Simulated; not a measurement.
C3H4O can be A, `CC1=CO1`, or B, `OC1C=C1`.

Gas-phase electronic energies from the program, PBE0-D4/def2-TZVP geometries. CBS: MP2 limit from def2 TZ/QZ plus the TZ coupled-cluster correction, frozen cores. DFT in def2-TZVPP. One conformer a species, not always the lowest.

**Question.** Which is lower in electronic energy at CCSD(T)/CBS, and by how much? (Best estimate.)

**Answer.** Computed: B, by 108.4 kJ/mol.

**Question.** Give E(B) − E(A) in kJ/mol with CCSD/def2-TZVPP, MP2/def2-TZVPP, CCSD(T)/def2-SVP, CCSD(T)/def2-TZVPP, HF/def2-TZVPP, B2PLYP, LDA (SPW92). (Estimate.)

**Answer.** The program gave: CCSD/def2-TZVPP -117.0, MP2/def2-TZVPP -128.0, CCSD(T)/def2-SVP -107.8, CCSD(T)/def2-TZVPP -102.9, HF/def2-TZVPP -118.4, B2PLYP -95.2, LDA (SPW92) -108.9. None reverses the order clearly.

**Question.** Does the order hold for the free energy at 298.15 K (harmonic terms from PBE0-D4)? (An estimate is asked.)

**Answer.** The calculation gave: Yes: G(B) − G(A) = -98.3 kJ/mol, for one conformer each.

Largest T1 diagnostic: 0.029.

From BLYP to BHLYP (50 % exact exchange), in def2-TZVPP and without D4, E(B) − E(A) moves by −46.7 kJ/mol. Leaving LDA and LC-ωPBE aside and taking each functional with its dispersion term where it has one, the values, not all of them listed here, spread over 53.2 kJ/mol, from PBE-QIDH to BLYP-D4. LDA lies −22.2 kJ/mol from PBE without D4.

Wall-clock times of runs on species here (8 atoms): BLYP-D4/def2-TZVPP single point (2 runs), 1.6 to 1.8 s each; LC-wPBE/def2-TZVPP single point (2 runs), 2.1 to 2.3 s each; PBE0-D4/def2-TZVP relaxation (2 runs), 23 to 36 s each; PBE0-D4/def2-TZVP vibrational analysis (2 runs), 76 s to 1.7 min each. They ran on 2 threads of Arm Neoverse V1 or Intel Xeon Platinum 8375C. The hosts were shared, so the times are rough. The program was a development build.
